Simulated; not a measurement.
## One elementary step

Start structure (C2H6FO (charge -1), closed shell), relaxed at PBE0-D4/def2-TZVPD:

```
10
angstrom
F -0.0760 -1.9126 -1.3842
C -0.2622 -0.8924 -0.4112
C 0.7210 0.2195 -0.5767
O -0.7434 1.2098 1.6924
H -1.2861 -0.5316 -0.5154
H -0.1657 -1.3611 0.5687
H 0.4683 0.9354 0.2317
H 1.7489 -0.1409 -0.4633
H 0.6185 0.6958 -1.5575
H -1.0232 1.7778 2.4158
```

The step: [C₂H₅F ([CH3][CH2][F]) + OH]⁻ → [C₂H₆O ([CH3][CH2][OH]) + F]⁻; bonds formed: C2–O4; bonds broken: F1–C2. Computed with an electronic-structure code (basis: def2-TZVPPD and def2-QZVPPD); correlated methods freeze the cores. Extrapolation: Hartree–Fock as exp(−7.88 √X), correlation as X^−2.97. Energies below are by CCSD(T) at an estimated basis limit (MP2 extrapolated from triple and quadruple zeta, plus CCSD(T) − MP2 in triple zeta).

Problem. What are the electronic barrier and the energy of the step, from the start structure to the end structure? (Judge from chemistry; the value comes from the calculation.)

Solution. By the calculation: Barrier 0.659 eV; step energy -0.635 eV (downhill); reverse barrier, their difference, 1.294 eV. Barrier and step energy count from the start structure, the reverse barrier from the end structure.

The saddle point: One imaginary mode of 541i cm⁻¹.
```json
{"pair": "C2–O4", "start (Å)": "3.01", "saddle (Å)": "2.03", "end (Å)": "1.44"}
{"pair": "F1–C2", "start (Å)": "1.42", "saddle (Å)": "1.79", "end (Å)": "3.40"}
```

Zero-point energy (harmonic, PBE0-D4): ZPE is 2.108 eV at the start and 2.112 eV at the saddle, so the barrier goes from 0.659 to 0.663 eV.

T1 diagnostic: at most 0.020.

Labels in which every atom is bracketed show which atoms are joined, not bond orders.

For scale, one of the runs: CCSD(T)/def2-TZVPPD, 256 basis functions, launched by `dft run in.yaml --threads 4 --pin off --events-out ev --progress --plain --max-ram 9574MiB`. Time: 87 s of wall clock on 4 CPU threads of a Oxide Virtual Turin-like; the host was shared. Peak host memory: 6.2 GiB.
